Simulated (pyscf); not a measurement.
•HN–SiH₂–NH₂ → cyclic H₄N₂Si (SMILES N1N[SiH2]1) + H•, a ring closure with loss of a group (doublet surface; H–N broken, N–N formed). Optimised with ωB97X-D3(BJ)/def2-SVP in PySCF. MP2 and CC: frozen core, UHF for open shells. ΔMP2 is the change of the MP2 total energy from the triple- to the quadruple-zeta basis. Energies in kcal/mol from the reactant's lowest minimum found.

Small-basis levels: PySCF, no dispersion term, spherical d functions. Open shells are spin-unrestricted. 

Task: Quick B3LYP/LANL2DZ single points give ΔE‡ = 101.9 kcal/mol and ΔE = +98.8 kcal/mol. What does CCSD(T)/def2-TZVPP + ΔMP2(QZVPP) give, and how far is the quick result from it?

Result: CCSD(T)/def2-TZVPP + ΔMP2(QZVPP) gives ΔE‡ = 92.4 kcal/mol and ΔE = +85.2 kcal/mol. B3LYP/LANL2DZ lies 9.4 kcal/mol over it in the barrier and 13.5 kcal/mol over it in the reaction energy, so on this step it does not hold to within 3.0 kcal/mol. CCSD(T)/def2-TZVPP + ΔMP2(QZVPP) has limits of its own. The same reactants have a lower exit, to H₂N–SiH•–NH₂ (barrier +29.1 kcal/mol at ωB97M-D3(BJ)/def2-TZVP, against +94.2 kcal/mol here). •HN–SiH₂–NH₂ lies 18.4 kcal/mol over its isomer H₂N–SiH•–NH₂ (electronic energy, ωB97M-D3(BJ)/def2-TZVP). cyclic H₄N₂Si (SMILES N1N[SiH2]1) lies 63.0 kcal/mol over its isomer H₂N–Si:–NH₂ [singlet] (electronic energy, ωB97M-D3(BJ)/def2-TZVP). One saddle was located; it need not be the lowest between these sides. The CCSD(T) − MP2 part came from the unnamed code, without density fitting, on the same reference.
